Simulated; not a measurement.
A nudged elastic band was laid between two geometries of C$_{2}$H$_{4}$FNS (9 atoms, charge 0, multiplicity 1).

The calculation used RKS B3LYP-D4/6-31G* in the program.

- movable images: 5
- climbing image: yes
- spring: 5.0 eV/Å²
- optimiser: quadratic models (default)
- start path: IDPP
- force threshold: 0.03 eV/Å
- iteration limit: 50
- end points: relaxed

Initial state:

```xyz
9
Properties=species:S:1:pos:R:3
N -1.286 -0.250 0.196
C -0.093 0.225 0.567
S 0.252 0.964 2.012
C 0.993 0.036 -0.474
F 0.501 -0.601 -1.617
H -1.397 -0.686 -0.710
H -2.075 -0.172 0.823
H 1.798 -0.574 -0.053
H 1.396 1.011 -0.762
```

Final state:

```xyz
9
Properties=species:S:1:pos:R:3
N -1.287 -0.249 0.196
C -0.093 0.224 0.568
S 0.252 0.962 2.013
C 0.993 0.035 -0.474
F 0.501 -0.602 -1.616
H -2.076 -0.170 0.822
H -1.397 -0.684 -0.711
H 1.799 -0.574 -0.053
H 1.395 1.011 -0.762
```

Q: Which bonds break or form, and what moves?

A: No bond is made or broken. The dihedral H7–N1–C2–S3 goes from 0 to 180°. The two ends are copies of one structure, up to a mirror image or an exchange of like atoms.

Q: What energy profile does the band end with?

A: The forces met the threshold. The highest image is number 3 of 0 to 6, 109.4 kJ/mol above the ends, which have the same energy within 2 meV. A vibrational analysis at the climbing image gives one clearly imaginary mode, 518i cm⁻¹, and a faint second one (20i cm⁻¹) that may be numerical noise or a soft torsion: probably a first-order saddle point.

| image | path coordinate (Å) | energy (kJ/mol) | dihedral H7–N1–C2–S3 (°) |
| --- | --- | --- | --- |
| 0 | 0.00 | 0.0 | 0 |
| 1 | 0.63 | 29.1 | 43 |
| 2 | 1.26 | 84.2 | 88 |
| 3 | 1.89 | 109.4 | 125 |
| 4 | 2.52 | 84.4 | 152 |
| 5 | 3.15 | 29.4 | 169 |
| 6 | 3.78 | 0.0 | 180 |

Q: What is the geometry of the highest image?

A: 
```xyz
9
Properties=species:S:1:pos:R:3
N -1.331 -0.484 0.494
C -0.018 0.037 0.715
S 0.566 0.369 2.197
C 0.848 0.279 -0.513
F 0.163 -0.046 -1.679
H -1.234 -1.347 -0.051
H -1.808 0.146 -0.158
H 1.756 -0.333 -0.459
H 1.146 1.333 -0.563
```

The band took 12 iterations and about 3 core-minutes.

Run time: 3.4 min on 1 thread of Arm Neoverse V2, on a shared host, peak memory 0.27 GiB.
